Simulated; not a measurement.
**Nudged elastic band run: H₄O₂Si**

Input:

```yaml
crystal:
  periodic: [false, false, false]
  atoms:
    - { symbol: Si, position_ang: [0.155327, -0.04491, 0.1069] }
    - { symbol: H, position_ang: [0.025108, 0.137821, 1.59837] }
    - { symbol: H, position_ang: [1.56259, 0.02007, -0.366093] }
    - { symbol: O, position_ang: [-0.632324, 1.210449, -0.683975] }
    - { symbol: H, position_ang: [-1.517109, 1.451428, -0.355242] }
    - { symbol: O, position_ang: [-0.395472, -1.57662, -0.310736] }
    - { symbol: H, position_ang: [-1.19362, -1.894636, 0.149375] }
basis:
  gaussian: { orbitals: def2-SVP }
hamiltonian:
  xc: blyp
  dispersion: d4
neb:
  order_check: false
  images: 5
  f_tol: 0.03
  max_iterations: 60
  final_atoms:
    - { symbol: Si, position_ang: [-1.88166544, -0.3915018, -1.0327068] }
    - { symbol: H, position_ang: [1.44948545, -0.22959094, 0.99176289] }
    - { symbol: H, position_ang: [2.12812271, -0.03024805, 1.29337311] }
    - { symbol: O, position_ang: [-1.57771496, 1.2601865, -0.94315284] }
    - { symbol: H, position_ang: [-0.83946824, 1.5349872, -0.35841719] }
    - { symbol: O, position_ang: [-0.65827444, -0.93591058, 0.0311847] }
    - { symbol: H, position_ang: [-0.61598509, -1.90432033, 0.15655512] }
  initial_path:
    images:
      - { positions_ang: [[0.155327, -0.04491, 0.1069], [0.025108, 0.137821, 1.59837], [1.56259, 0.02007, -0.366093], [-0.632324, 1.210449, -0.683975], [-1.517109, 1.451428, -0.355242], [-0.395472, -1.57662, -0.310736], [-1.19362, -1.894636, 0.149375]] }
      - { positions_ang: [[0.10322535, -0.02918636, 0.07045988], [0.3528568, 0.09654771, 1.50403976], [1.57019381, 0.01887907, -0.0818971], [-0.69075721, 1.2620162, -0.64247364], [-1.59979264, 1.34293993, -0.49482989], [-0.52540494, -1.50992951, -0.39121259], [-1.20582117, -1.87766505, 0.17451258]] }
      - { positions_ang: [[0.0511237, -0.01346272, 0.03401976], [0.68060561, 0.05527442, 1.40970951], [1.57779762, 0.01768815, 0.20229879], [-0.74919042, 1.31358341, -0.60097227], [-1.68247628, 1.23445187, -0.63441777], [-0.65533788, -1.44323902, -0.47168918], [-1.21802235, -1.86069411, 0.19965016]] }
      - { positions_ang: [[-0.00097794, 0.00226093, -0.00242037], [1.00835441, 0.01400114, 1.31537927], [1.58540142, 0.01649722, 0.48649469], [-0.80762363, 1.36515061, -0.55947091], [-1.76515992, 1.1259638, -0.77400566], [-0.78527082, -1.37654854, -0.55216577], [-1.23022352, -1.84372316, 0.22478775]] }
      - { positions_ang: [[-0.62787378, -0.12899331, -0.34584918], [1.15539809, -0.06719622, 1.20750715], [1.76630852, 0.00091546, 0.75545416], [-1.06432074, 1.33016258, -0.68736489], [-1.45659603, 1.26230493, -0.63547617], [-0.74293869, -1.22966922, -0.35771562], [-1.02547738, -1.86392222, 0.20204354]] }
      - { positions_ang: [[-1.25476961, -0.26024756, -0.68927799], [1.30244177, -0.14839358, 1.09963502], [1.94721562, -0.0146663, 1.02441364], [-1.32101785, 1.29517454, -0.81525886], [-1.14803213, 1.39864607, -0.49694668], [-0.70060657, -1.0827899, -0.16326546], [-0.82073123, -1.88412127, 0.17929933]] }
      - { positions_ang: [[-1.88166544, -0.3915018, -1.0327068], [1.44948545, -0.22959094, 0.99176289], [2.12812271, -0.03024805, 1.29337311], [-1.57771496, 1.2601865, -0.94315284], [-0.83946824, 1.5349872, -0.35841719], [-0.65827444, -0.93591058, 0.0311847], [-0.61598509, -1.90432033, 0.15655512]] }
```

Launched with:

```bash
$ dft run input.yaml --threads 1 --pin off --max-ram 2048MiB --backend cpu --events-out ev --progress --plain --runs-dir out
```

Output, in part (warnings, iteration lines):

```
NEB end point (image 0): max|allowed force component| = 2.199e-2 eV/Å (the criterion of neb.relax_end_points is 1.000e-2)
NEB end point (image 6): max|allowed force component| = 1.780e-2 eV/Å (the criterion of neb.relax_end_points is 1.000e-2)
NEB iter   1: max|band force component| = 3.325e2 eV/Å  barrier→ = 74.0785 eV  barrier← = 72.9585 eV  Δτ_max = 0.2000 Å  (198 SCF iters)
NEB iter   2: max|band force component| = 4.180e1 eV/Å  barrier→ = 18.5430 eV  barrier← = 17.4229 eV  Δτ_max = 0.1999 Å  (169 SCF iters)
NEB iter   3: max|band force component| = 2.680e1 eV/Å  barrier→ = 12.7510 eV  barrier← = 11.6309 eV  Δτ_max = 0.1926 Å  (166 SCF iters)
NEB iter   4: max|band force component| = 1.487e1 eV/Å  barrier→ = 7.6417 eV  barrier← = 6.5216 eV  Δτ_max = 0.1988 Å  (162 SCF iters)
NEB iter   5: max|band force component| = 8.611e0 eV/Å  barrier→ = 4.7842 eV  barrier← = 3.6642 eV  Δτ_max = 0.1999 Å  (155 SCF iters)
NEB iter   6: max|band force component| = 1.477e1 eV/Å  barrier→ = 5.1303 eV  barrier← = 4.0102 eV  Δτ_max = 0.1002 Å  (164 SCF iters)
NEB iter   7: max|band force component| = 6.218e0 eV/Å  barrier→ = 3.5707 eV  barrier← = 2.4507 eV  Δτ_max = 0.2000 Å  (153 SCF iters)
NEB iter   8: max|band force component| = 4.959e0 eV/Å  barrier→ = 4.4762 eV  barrier← = 3.3562 eV  Δτ_max = 0.2000 Å  (166 SCF iters)
NEB iter   9: max|band force component| = 3.442e0 eV/Å  barrier→ = 4.6073 eV  barrier← = 3.4872 eV  Δτ_max = 0.2000 Å  (176 SCF iters)
NEB iter  10: max|band force component| = 3.013e0 eV/Å  barrier→ = 3.1911 eV  barrier← = 2.0711 eV  Δτ_max = 0.1020 Å  (159 SCF iters)
NEB iter  11: max|band force component| = 2.870e0 eV/Å  barrier→ = 2.6287 eV  barrier← = 1.5086 eV  Δτ_max = 0.0509 Å  (151 SCF iters)
NEB iter  12: max|band force component| = 2.792e0 eV/Å  barrier→ = 2.4549 eV  barrier← = 1.3348 eV  Δτ_max = 0.0502 Å  (139 SCF iters)
NEB iter  13: max|band force component| = 2.100e0 eV/Å  barrier→ = 2.1693 eV  barrier← = 1.0493 eV  Δτ_max = 0.0998 Å  (140 SCF iters)
NEB iter  14: max|band force component| = 1.780e0 eV/Å  barrier→ = 1.8054 eV  barrier← = 0.6853 eV  Δτ_max = 0.2000 Å  (147 SCF iters)
NEB iter  15: max|band force component| = 7.709e-1 eV/Å  barrier→ = 1.8664 eV  barrier← = 0.7463 eV  Δτ_max = 0.2000 Å  (165 SCF iters)
NEB iter  16: max|band force component| = 2.422e0 eV/Å  barrier→ = 1.8613 eV  barrier← = 0.7413 eV  Δτ_max = 0.0976 Å  (162 SCF iters)
NEB iter  17: max|band force component| = 9.344e-1 eV/Å  barrier→ = 2.0143 eV  barrier← = 0.8942 eV  Δτ_max = 0.1991 Å  (141 SCF iters)
NEB iter  18: max|band force component| = 8.292e-1 eV/Å  barrier→ = 2.2939 eV  barrier← = 1.1738 eV  Δτ_max = 0.1957 Å  (167 SCF iters)
NEB iter  19: max|band force component| = 2.771e0 eV/Å  barrier→ = 2.0544 eV  barrier← = 0.9343 eV  Δτ_max = 0.1007 Å  (156 SCF iters)
NEB iter  20: max|band force component| = 3.082e0 eV/Å  barrier→ = 2.0881 eV  barrier← = 0.9680 eV  CI = image 1  Δτ_max = 0.2000 Å  (139 SCF iters)
NEB iter  21: max|band force component| = 9.822e-1 eV/Å  barrier→ = 1.3467 eV  barrier← = 0.2266 eV  CI = image 2  Δτ_max = 0.1990 Å  (152 SCF iters)
NEB iter  22: max|band force component| = 2.858e0 eV/Å  barrier→ = 1.6450 eV  barrier← = 0.5249 eV  CI = image 1  Δτ_max = 0.2000 Å  (144 SCF iters)
NEB iter  23: max|band force component| = 9.933e-1 eV/Å  barrier→ = 1.4783 eV  barrier← = 0.3582 eV  CI = image 2  Δτ_max = 0.2000 Å  (155 SCF iters)
NEB iter  24: max|band force component| = 9.578e-1 eV/Å  barrier→ = 1.5774 eV  barrier← = 0.4573 eV  CI = image 2  Δτ_max = 0.2000 Å  (143 SCF iters)
NEB iter  25: max|band force component| = 1.797e0 eV/Å  barrier→ = 1.9161 eV  barrier← = 0.7960 eV  CI = image 2  Δτ_max = 0.1984 Å  (153 SCF iters)
NEB iter  26: max|band force component| = 1.825e0 eV/Å  barrier→ = 2.1240 eV  barrier← = 1.0039 eV  CI = image 2  Δτ_max = 0.1923 Å  (141 SCF iters)
NEB iter  27: max|band force component| = 2.600e0 eV/Å  barrier→ = 2.2540 eV  barrier← = 1.1339 eV  CI = image 2  Δτ_max = 0.1962 Å  (137 SCF iters)
NEB iter  28: max|band force component| = 2.523e0 eV/Å  barrier→ = 2.5920 eV  barrier← = 1.4719 eV  CI = image 2  Δτ_max = 0.1934 Å  (136 SCF iters)
NEB iter  29: max|band force component| = 2.332e0 eV/Å  barrier→ = 2.7864 eV  barrier← = 1.6664 eV  CI = image 2  Δτ_max = 0.2000 Å  (139 SCF iters)
NEB iter  30: max|band force component| = 2.025e0 eV/Å  barrier→ = 3.1432 eV  barrier← = 2.0232 eV  CI = image 2  Δτ_max = 0.1964 Å  (140 SCF iters)
NEB iter  31: max|band force component| = 1.665e0 eV/Å  barrier→ = 3.5854 eV  barrier← = 2.4653 eV  CI = image 2  Δτ_max = 0.2000 Å  (150 SCF iters)
NEB iter  32: max|band force component| = 1.147e0 eV/Å  barrier→ = 3.7472 eV  barrier← = 2.6271 eV  CI = image 2  Δτ_max = 0.2000 Å  (146 SCF iters)
NEB iter  33: max|band force component| = 8.822e-1 eV/Å  barrier→ = 3.4543 eV  barrier← = 2.3343 eV  CI = image 2  Δτ_max = 0.2000 Å  (138 SCF iters)
NEB iter  34: max|band force component| = 6.359e-1 eV/Å  barrier→ = 3.2874 eV  barrier← = 2.1673 eV  CI = image 2  Δτ_max = 0.2000 Å  (140 SCF iters)
NEB iter  35: max|band force component| = 3.447e-1 eV/Å  barrier→ = 3.2048 eV  barrier← = 2.0847 eV  CI = image 2  Δτ_max = 0.1974 Å  (139 SCF iters)
NEB iter  36: max|band force component| = 3.360e-1 eV/Å  barrier→ = 3.2005 eV  barrier← = 2.0804 eV  CI = image 2  Δτ_max = 0.1943 Å  (138 SCF iters)
NEB iter  37: max|band force component| = 5.580e-1 eV/Å  barrier→ = 3.1653 eV  barrier← = 2.0452 eV  CI = image 2  Δτ_max = 0.1004 Å  (139 SCF iters)
NEB iter  38: max|band force component| = 2.255e-1 eV/Å  barrier→ = 3.1690 eV  barrier← = 2.0489 eV  CI = image 2  Δτ_max = 0.0473 Å  (139 SCF iters)
NEB iter  39: max|band force component| = 2.983e-1 eV/Å  barrier→ = 3.1685 eV  barrier← = 2.0485 eV  CI = image 2  Δτ_max = 0.0237 Å  (141 SCF iters)
NEB iter  40: max|band force component| = 1.288e-1 eV/Å  barrier→ = 3.1669 eV  barrier← = 2.0469 eV  CI = image 2  Δτ_max = 0.0209 Å  (143 SCF iters)
NEB iter  41: max|band force component| = 8.306e-2 eV/Å  barrier→ = 3.1645 eV  barrier← = 2.0445 eV  CI = image 2  Δτ_max = 0.0299 Å  (133 SCF iters)
NEB iter  42: max|band force component| = 8.529e-2 eV/Å  barrier→ = 3.1624 eV  barrier← = 2.0424 eV  CI = image 2  Δτ_max = 0.0397 Å  (133 SCF iters)
NEB iter  43: max|band force component| = 1.263e-1 eV/Å  barrier→ = 3.1597 eV  barrier← = 2.0396 eV  CI = image 2  Δτ_max = 0.0200 Å  (135 SCF iters)
NEB iter  44: max|band force component| = 1.187e-1 eV/Å  barrier→ = 3.1581 eV  barrier← = 2.0381 eV  CI = image 2  Δτ_max = 0.0394 Å  (136 SCF iters)
NEB iter  45: max|band force component| = 1.196e-1 eV/Å  barrier→ = 3.1558 eV  barrier← = 2.0357 eV  CI = image 2  Δτ_max = 0.0399 Å  (134 SCF iters)
NEB iter  46: max|band force component| = 1.293e-1 eV/Å  barrier→ = 3.1524 eV  barrier← = 2.0323 eV  CI = image 2  Δτ_max = 0.0404 Å  (134 SCF iters)
NEB iter  47: max|band force component| = 2.187e-1 eV/Å  barrier→ = 3.1488 eV  barrier← = 2.0287 eV  CI = image 2  Δτ_max = 0.0201 Å  (133 SCF iters)
NEB iter  48: max|band force component| = 2.211e-1 eV/Å  barrier→ = 3.1466 eV  barrier← = 2.0265 eV  CI = image 2  Δτ_max = 0.0400 Å  (132 SCF iters)
NEB iter  49: max|band force component| = 2.384e-1 eV/Å  barrier→ = 3.1450 eV  barrier← = 2.0249 eV  CI = image 2  Δτ_max = 0.0570 Å  (135 SCF iters)
NEB iter  50: max|band force component| = 2.561e-1 eV/Å  barrier→ = 3.1414 eV  barrier← = 2.0214 eV  CI = image 2  Δτ_max = 0.0632 Å  (140 SCF iters)
NEB iter  51: max|band force component| = 3.485e-1 eV/Å  barrier→ = 3.1318 eV  barrier← = 2.0117 eV  CI = image 2  Δτ_max = 0.0798 Å  (136 SCF iters)
NEB iter  52: max|band force component| = 3.923e-1 eV/Å  barrier→ = 3.1291 eV  barrier← = 2.0090 eV  CI = image 2  Δτ_max = 0.1581 Å  (140 SCF iters)
NEB iter  53: max|band force component| = 3.687e-1 eV/Å  barrier→ = 3.1367 eV  barrier← = 2.0166 eV  CI = image 2  Δτ_max = 0.1531 Å  (149 SCF iters)
NEB iter  54: max|band force component| = 2.581e-1 eV/Å  barrier→ = 3.1300 eV  barrier← = 2.0099 eV  CI = image 2  Δτ_max = 0.1607 Å  (143 SCF iters)
NEB iter  55: max|band force component| = 7.328e-1 eV/Å  barrier→ = 3.1710 eV  barrier← = 2.0509 eV  CI = image 2  Δτ_max = 0.0823 Å  (151 SCF iters)
NEB iter  56: max|band force component| = 5.657e-1 eV/Å  barrier→ = 3.1366 eV  barrier← = 2.0166 eV  CI = image 2  Δτ_max = 0.1651 Å  (139 SCF iters)
NEB iter  57: max|band force component| = 3.749e-1 eV/Å  barrier→ = 3.1551 eV  barrier← = 2.0351 eV  CI = image 2  Δτ_max = 0.1568 Å  (143 SCF iters)
NEB iter  58: max|band force component| = 1.665e-1 eV/Å  barrier→ = 3.1259 eV  barrier← = 2.0058 eV  CI = image 2  Δτ_max = 0.0949 Å  (140 SCF iters)
NEB iter  59: max|band force component| = 1.519e-1 eV/Å  barrier→ = 3.1235 eV  barrier← = 2.0034 eV  CI = image 2  Δτ_max = 0.0985 Å  (139 SCF iters)
NEB iter  60: max|band force component| = 1.907e-1 eV/Å  barrier→ = 3.1205 eV  barrier← = 2.0005 eV  CI = image 2  Δτ_max = 0.0859 Å  (142 SCF iters)
Error: NEB band did not converge after 60 iterations: max|band force component| = 1.91e-1 eV/Å (threshold 3.0e-2); raise `neb.max_iterations` in a new run, which can start from the last band evaluated (`neb.initial_path`, with `crystal.atoms` and `neb.final_atoms` set to its first and last images), …
```

The run ended unconverged. The band didn't meet its force threshold, so its energies are provisional: the largest band force was still 0.19 eV/Å, and over the last iterations the top stayed at 3.13 eV. Neighbouring images lie up to 1.7 Å apart, so the band is torn or far too coarse. The orbitals stay closed-shell, which can raise the energy where a bond breaks towards radicals; this wasn't checked here.

Final band (atoms are numbered from 1 in the order of the input):

```csv
image,path coordinate (Å),energy (eV),Si1–H2 (Å),Si1–H3 (Å),H2–H3 (Å)
0,0.00,0.00,1.51,1.49,2.50
1,0.68,0.87,1.51,1.45,1.90
2,1.37,3.12,1.87,1.50,1.24
3,3.09,1.19,2.96,3.24,0.77
4,4.81,1.13,4.52,3.79,0.77
5,6.53,1.25,3.43,4.05,0.77
6,8.25,1.12,3.90,4.65,0.77
```

The run took 5.1 min on 1 thread of Intel(R) Xeon(R) Platinum 8488C (Sapphire Rapids) (shared host), peak memory 0.11 GiB.
